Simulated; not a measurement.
A run for the program: R-CCSD(T)/aug-cc-pVDZ on C4H6 (a complex), monomers drawn apart or pushed together.

Input:
```yaml
crystal:
  periodic: [false, false, false]
  atoms:
    - {symbol: C, position_ang: [-0.38780770, -0.56419932, -0.41899659]}
    - {symbol: C, position_ang: [0.34346237, 0.54122439, -0.43295338]}
    - {symbol: H, position_ang: [0.06642078, -1.54771501, -0.42256377]}
    - {symbol: H, position_ang: [-1.47053193, -0.53076805, -0.40563144]}
    - {symbol: H, position_ang: [-0.11074857, 1.52474235, -0.43176067]}
    - {symbol: H, position_ang: [1.42618238, 0.50773441, -0.44873624]}
    - {symbol: C, position_ang: [0.03974718, 0.01980325, 4.45488794]}
    - {symbol: C, position_ang: [0.05506503, 0.02806924, 5.65226290]}
    - {symbol: H, position_ang: [0.02717990, 0.01113338, 3.38963072]}
    - {symbol: H, position_ang: [0.06765150, 0.03677067, 6.71470787]}
basis:
  gaussian:
    orbitals: aug-cc-pVDZ
magnetization: {spin_polarized: false}
correlation: {method: ccsd_t, electrons: outside_noble_gas}
scf: {lower_state_search: off}
```

Program output:

```
WARN dft: RAYON_NUM_THREADS=1 ignored (pool sized by the plan → 1); use --threads N
Functional definition: HF
these checks for a lower state are left out or cut short: stability, starts, cluster_reference, orbital_swaps, neighbouring_geometries, increment
integrals: 0.39 GiB planned
1460 factors; integrals over basis functions are off by at most 1.0e-3 eV
mean field: 0.35 GiB planned
mean field evaluation 1: about -4211.0177 eV, gradient 3.4e1 eV
mean field evaluation 2: about -4211.0180 eV, gradient 3.4e1 eV
mean field evaluation 4: about -4214.2947 eV, gradient 2.6e0 eV
mean field evaluation 8: about -4214.3191 eV, gradient 2.4e-4 eV
mean field -4214.31909308 eV, -154.8733701028 hartree, gradient 1.5e-6 eV, S^2 0.000000; 0 other end points of the search recorded, 0 dependent functions left out
4 core orbitals not correlated
reference -4214.31909308 eV, -154.8733701028 hartree; 11, 11 occupied and 131, 131 virtual orbitals, 1460 factors
second order -14.88218817 eV of doubles, -0.00000000 eV of singles
coupled cluster: 1.12 GiB planned
cycle   1  -15.53308303 eV  change   -6.5e-1 eV  update   8.9e-2
cycle   2  -16.01092093 eV  change   -4.8e-1 eV  update   3.1e-2
cycle   3  -16.10592653 eV  change   -9.5e-2 eV  update   1.3e-2
cycle   4  -16.11266425 eV  change   -6.7e-3 eV  update   4.1e-3
cycle   5  -16.11392181 eV  change   -1.3e-3 eV  update   9.6e-4
cycle   6  -16.11407633 eV  change   -1.5e-4 eV  update   2.8e-4
cycle   7  -16.11417803 eV  change   -1.0e-4 eV  update   7.4e-5
cycle   8  -16.11422260 eV  change   -4.5e-5 eV  update   2.9e-5
cycle   9  -16.11421947 eV  change    3.1e-6 eV  update   1.0e-5
perturbative correction -0.63292505 eV, -0.0232595665 hartree
Total energy: -4231.06623760 eV, -155.4888163122 hartree
Checks for a lower state left out: stability, starts, cluster_reference, orbital_swaps, neighbouring_geometries, increment
```

The calculation finished and met its thresholds.

Cost: very roughly 30 core-seconds.
